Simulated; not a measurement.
System: chalcopyrite AgAlS₂. Method: LDA (PAW).

Input:

Input:
```yaml
crystal:
  lattice:
    - [-2.7947556329, 2.7947556329, 5.2384825687]
    - [2.7947556329, -2.7947556329, 5.2384825687]
    - [2.7947556329, 2.7947556329, -5.2384825687]
  atoms:
    - { symbol: Al, position: [0.5, 0.5, 0.0] }
    - { symbol: Al, position: [0.25, 0.75, 0.5] }
    - { symbol: Ag, position: [0.75, 0.25, 0.5] }
    - { symbol: Ag, position: [0.0, 0.0, 0.0] }
    - { symbol: S, position: [0.875, 0.840186106, 0.465186106] }
    - { symbol: S, position: [0.159813894, 0.625, 0.034813894] }
    - { symbol: S, position: [0.375, 0.409813894, 0.534813894] }
    - { symbol: S, position: [0.590186106, 0.125, 0.965186106] }
basis:
  ecutwfc: 520
  ecutrho_ratio: 4
  xc_grid: 2
kpoints:
  mp_grid: { grid: [8, 8, 8] }
hamiltonian:
  xc: lda
  dispersion: none
  pseudopotentials: { paw: { folder: ./paw }, kind: paw }
scf:
  occupations: { method: fermi_dirac, width: 0.01 }
output:
  forces: true
  stress: true
  eigenvalues: true
relax:
  f_tol: 0.004
  escape_saddle: false
  max_steps: 80
  cell: { stress_tol: 0.02, fix: [volume] }
```

From the output:

```
Relaxation: its limit of steps is 80 (relax.max_steps)
Crystal: 8 atoms, lattice volume = 163.664 Å³
Basis set: ecut = 520 eV, 4371 PW (Γ), exchange–correlation on 100×100×100 points (8 copies of the dense FFT grid, shifted against one another)
Bands: 42, of which v1, the nominal top of the filled ones, is band 34 counted from 1 (33 counted from 0)
Symmetry: 8 space group operations
Space group: I-42d (ITA 122), of the structure as read, at distance tolerance 5.5e-5 Å
k-points: 59 of 512 (time reversal used)
Initial density: superposition of atomic densities (chi_scale 0.1, normalization cell, long waves kept (reshape's long-wave potential 0.01 eV rms))
Functional: x = slater, c = lda
SCF iter   1: F=—  HF=-19426.935152 eV  |F-HF|=—  |Δ(HF+E_count)|=         —  Δρ=3.14e-2  dr2=1.70e0
SCF iter   2: F=—  HF=-19426.519207 eV  |F-HF|=—  |Δ(HF+E_count)|=   4.16e-1  Δρ=1.78e-2  dr2=4.74e-1
  ...
SCF 1 converged in 8 iterations: F = -19426.391036 eV  dr2 = 1.81e-8
Crystal: 8 atoms, lattice volume = 163.664 Å³
Initial density: handed on by an earlier stage of this run
SCF 2 converged in 4 iterations: F = -19426.391390 eV  dr2 = 6.32e-8
Crystal: 8 atoms, lattice volume = 163.664 Å³
SCF 3 converged in 5 iterations: F = -19426.391431 eV  dr2 = 6.16e-10
Crystal: 8 atoms, lattice volume = 163.664 Å³
SCF iter   5: F=—  HF=-19426.391431 eV  |F-HF|=—  |Δ(HF+E_count)|=  5.82e-11  Δρ=1.97e-7  dr2=3.26e-11
SCF iter   6: F=-19426.391431 eV  HF=-19426.391431 eV  |F-HF|=3.64e-12  |Δ(HF+E_count)|=    0.00e0  Δρ=8.37e-8  dr2=6.32e-12
SCF 4 converged in 6 iterations: F = -19426.391431 eV  dr2 = 6.32e-12
SCF converged after 6 iterations
Free energy (F): -19426.391431 eV
Internal energy: -19426.391431 eV  (E = F + TS)
E sigma→0 (E₀):  -19426.391431 eV
Fermi energy:    7.579228 eV
--- Forces (eV/Å), atoms counted from 1 ---
  atom   1  Al     0.00000000    -0.00000000    -0.00000000
  atom   2  Al     0.00000000     0.00000000    -0.00000000
  atom   3  Ag     0.00000000    -0.00000000     0.00000000
  atom   4  Ag     0.00000000     0.00000000     0.00000000
  atom   5  S     -0.00026133     0.00000000     0.00000000
  atom   6  S      0.00000000     0.00026133     0.00000000
  atom   7  S      0.00026133     0.00000000     0.00000000
  atom   8  S      0.00000000    -0.00026133     0.00000000
--- Stress (GPa, compression-positive) ---
       -1.558202      -0.000000       0.000000
        0.000000      -1.558202      -0.000000
        0.000000       0.000000      -1.560803
  P = ⅓ Tr σ = -1.5591 GPa (-15.591 kbar)
```

The cell is one volume of an energy–volume scan, off the minimum.

The PAW data were made under PBE.

Cost on a shared machine: very roughly 5 core-minutes.
